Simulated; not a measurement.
We consider SnS (Pnma, No. 62), described by r²SCAN (plane waves, PAW).

Numerical settings: plane-wave cutoff 560 eV, 8×8×4 k mesh (along the axes of the cell as run), Fermi–Dirac smearing 0.01 eV, scalar-relativistic PAW data made under PBE.

Computed at the level's own relaxed cell.

Q: What does this level give for the smallest direct gap on the k points sampled, volume per atom and bulk modulus B0?

A: 
- smallest direct gap on the k points sampled = 1.52 eV
- volume per atom = 25.53 Å³/atom
- bulk modulus B0 = 22.5 GPa

Note: for a layered or molecular solid the relaxed cell lies over 5 % above the published volume, where the minimum can be shallow; the cell comes from a level without a dispersion term, which matters for the spacing of layers, chains or molecules; the relaxation could not lower the start's symmetry, so the cell can be a saddle point above a distorted one; the volume lies 5 % above that of the published cell; the bulk modulus comes from volumes at which shape and atoms were relaxed.

Spin–orbit coupling is not included.

The computed numbers hold no vibrational or temperature effects.

It cost about 50 core-minutes (a rough figure) of CPU time.
